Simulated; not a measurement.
in.yaml

```yaml
crystal:
  periodic: [false, false, false]
  atoms:
    - {symbol: Al, position_ang: [0.000000, 0.000000, 0.000000]}
    - {symbol: Al, position_ang: [0.000000, 0.000000, 2.478843]}
basis:
  gaussian: {orbitals: cc-pVDZ, fitting: {mean_field: def2-universal-jkfit}}
correlation: {method: fic_mrcisd_q_relaxed, electrons: outside_noble_gas, active_space: {window: {electrons: 2, orbitals: 2}}}
scf: {lower_state_search: full}
```

```sh
$ dft run in.yaml --threads 1 --pin off --events-out ev --progress --plain --max-ram 2393MiB
```

Log:

```
256 factors; integrals over basis functions are off by at most 5.1e-2 eV
mean field evaluation 1: about -13162.6493 eV, gradient 3.2e0 eV
mean field evaluation 2: about -13162.7385 eV, gradient 9.6e-1 eV
mean field evaluation 4: about -13162.7505 eV, gradient 4.6e-4 eV
mean field evaluation 8: about -13162.9102 eV, gradient 1.2e0 eV
mean field evaluation 16: about -13162.7505 eV, gradient 4.4e-5 eV
mean field evaluation 32: about -13162.9072 eV, gradient 1.3e0 eV
mean field -13162.93052286 eV, -483.7287745602 hartree, gradient 1.0e-6 eV, S^2 0.000000; 10 other end points of the search recorded, 0 dependent functions left out; unrestricted orbitals would lower it
reference -13162.85554894 eV, -483.7260193195 hartree; 13, 13 occupied and 23, 23 virtual orbitals, 256 factors
state -13163.28214905 eV, -483.7416965845 hartree
contracted CI cycle   1: correlation 0.00000000 eV, 0.0000000000 hartree, residual 8.70e0 eV
contracted CI cycle   2: correlation -2.79177583 eV, -0.1025958696 hartree, residual 1.94e0 eV
contracted CI cycle   3: correlation -2.94149983 eV, -0.1080981251 hartree, residual 6.14e-1 eV
contracted CI cycle   4: correlation -2.95746410 eV, -0.1086848011 hartree, residual 2.03e-1 eV
contracted CI cycle   5: correlation -2.95917193 eV, -0.1087475626 hartree, residual 6.56e-2 eV
contracted CI cycle   6: correlation -2.95936475 eV, -0.1087546487 hartree, residual 2.34e-2 eV
contracted CI cycle   7: correlation -2.95938951 eV, -0.1087555586 hartree, residual 8.14e-3 eV
contracted CI cycle   8: correlation -2.95939240 eV, -0.1087556647 hartree, residual 2.92e-3 eV
contracted CI cycle   9: correlation -2.95939275 eV, -0.1087556778 hartree, residual 8.46e-4 eV
state -13163.28214905 eV, -483.7416965845 hartree; corrected -13166.64560734 eV, -483.8653013966 hartree
Total energy: -13166.64560734 eV, -483.8653013966 hartree
```

Ran on 1 thread of Arm Neoverse V2, shared host: 0.72 s wall, 0.08 GiB peak host memory.
